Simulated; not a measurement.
## Relative stability

Two relaxed structures of C$_{2}$H$_{2}$OS, singlet (PBE0-D4/def2-TZVP; forces vanish, vibrations not checked).

A:

```
6
angstrom
O -0.4999 -2.2611 0.2576
C -0.1128 -1.1804 0.0456
C 0.4546 -0.0451 -0.1289
S 0.0209 1.4149 -0.7006
H -0.6305 1.2772 -1.9054
H -1.1639 1.8158 -0.1257
```

B:

```
6
angstrom
O -0.5533 -2.1937 0.1659
C -0.0513 -1.1580 0.0931
C 0.5029 0.0304 -0.0052
S -0.4235 1.2636 -0.8398
H 1.5088 0.1896 0.3586
H -0.9836 1.8680 0.2274
```

Basis: def2-TZVPP; cores frozen in the correlated methods. B3LYP uses VWN-RPA correlation.

(1) Which structure is lower at CCSD(T), and by how much? (An estimate is asked for; the value comes from the calculation.)

T1 diagnostic: at most 0.019.

## Answers

(1) Computed: B, by 53.65 kcal/mol (electronic energy, against the other). By their contacts, A is C₂H₂OS ([O][C][C][SH2]) and B is C₂H₂OS (O=C=CS).

All methods give the same order:

| method | E(B) − E(A) (kcal/mol) |
| --- | --- |
| PBE-D4 | -45.01 |
| r2SCAN-D4 | -46.58 |
| PBE0-D4 | -49.41 |
| B3LYP-D4 | -49.37 |
| wB97M-V | -53.62 |
| HF | -61.64 |
| MP2 | -51.05 |
| CCSD | -56.40 |
| CCSD(T) | -53.65 |

Labels in which every atom is bracketed show which atoms are joined, not bond orders.

For scale, one of the runs: CCSD(T)/def2-TZVPP, 163 basis functions, launched by `dft run in.yaml --threads 2 --pin off --events-out ev --progress --plain --max-ram 4352MiB`. Time: 12 s of wall clock on 2 CPU threads of an Intel Xeon 6975P-C; the host was shared. Peak host memory: 1.3 GiB.
